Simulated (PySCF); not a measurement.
Gas-phase reaction: 4 SiH3 + C4H8 (1-butene) = 4 CH3SiH2

Method: PySCF energies plus ideal-gas RRHO corrections (1 bar). S°(298 K) at PBE0/def2-TZVP differs from the NASA 1993 table for C4H8 (1-butene) (-15 J/mol/K); whether the harmonic model or the table's entry is off was not settled. † marks an energy on the PBE0/def2-TZVP geometry and frequencies; other levels use their own. MP2 freezes the core. 6-31G* has spherical d functions here. Open shells (unrestricted): SiH3 (multiplicity 2), CH3SiH2 (multiplicity 2); the rest are closed-shell singlets. B3LYP is the form with VWN-RPA correlation. CH3SiH2: computed as isolated molecules; such fragments, hydroxides, amides, oligomers or adducts are transient or little studied in the gas. MP2 isn't extrapolated to the basis-set limit; its ΔH°(298 K) is -190.6 kJ in def2-SVP and -224.3 kJ in def2-TZVPP. The harmonic model lacks anharmonicity and excited electronic states, which grow with temperature; levels with a mode under 35 cm⁻¹ are left out. Internal rotation in C4H8 (1-butene), CH3SiH2 is treated as a harmonic vibration of one conformer, which makes the entropy rough.

```csv
level,"ΔE electronic, kJ","ΔH°(298 K), kJ","ΔS°(298 K), J/K","ΔG°(1600 K), kJ"
B3LYP/def2-TZVP†,-230,-204,-89,-76
BLYP/def2-TZVP†,-219,-193,-89,-65
HF/6-31G*,-204,-177,-91,-46
MP2/def2-TZVPP†,-250,-224,-89,-96
PBE/def2-SVP,-235,-209,-89,-82
PBE0/def2-QZVP†,-263,-237,-89,-109
ωB97M-V/def2-TZVP†,-248,-222,-89,-94
ωB97X-V/def2-TZVP†,-250,-224,-89,-96
```
ΔH° is lowest at PBE0/def2-QZVP† and highest at HF/6-31G*. No reference value is set beside these.
